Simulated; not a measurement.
A set of cells, compared by their volume per atom.

Cell A: Al2O (Pn-3m), 6 atoms in the cell; this is a hypothetical cell, with Al on the Cu sites of the cuprite (Cu2O) structure; metallic (partly filled levels) with PBE, k-point mesh 10×10×10 on the run's own vectors.
```yaml
crystal:
  lattice:
    - [4.35671, 0.00000, 0.00000]
    - [0.00000, 4.35671, 0.00000]
    - [0.00000, 0.00000, 4.35671]
  atoms:
    - { symbol: Al, position: [0.25000, 0.25000, 0.75000] }
    - { symbol: Al, position: [0.25000, 0.75000, 0.25000] }
    - { symbol: Al, position: [0.75000, 0.75000, 0.75000] }
    - { symbol: Al, position: [0.75000, 0.25000, 0.25000] }
    - { symbol: O, position: [0.50000, 0.50000, 0.50000] }
    - { symbol: O, position: [0.00000, 0.00000, 0.00000] }
```

Cell B: Al2O (anti-fluorite, Fm-3m), 3 atoms in the cell; this is a structure built by hand that this text hasn't matched to a measured one; metallic (partly filled levels) with PBE, k-point mesh 10×10×10 on the run's own vectors.
```yaml
crystal:
  lattice:
    - [0.00000, 2.84886, 2.84886]
    - [2.84886, 0.00000, 2.84886]
    - [2.84886, 2.84886, 0.00000]
  atoms:
    - { symbol: Al, position: [0.25000, 0.25000, 0.25000] }
    - { symbol: Al, position: [0.75000, 0.75000, 0.75000] }
    - { symbol: O, position: [0.00000, 0.00000, 0.00000] }
```

Plane-wave PAW calculations with the program, its default PAW set. Each column's cells are at rest at that level. No structure search was made; lower ones may exist. The meshes named are those of the closing points.

Values (Å³):

```
system    PBE  r2SCAN (own geometry)
------  -----  ---------------------
A       13.78                  13.37
B       15.41                  14.83
```

With PBE the value of B exceeds that of A by 1.63 Å³. With r2SCAN (own geometry) the value of B exceeds that of A by 1.46 Å³.
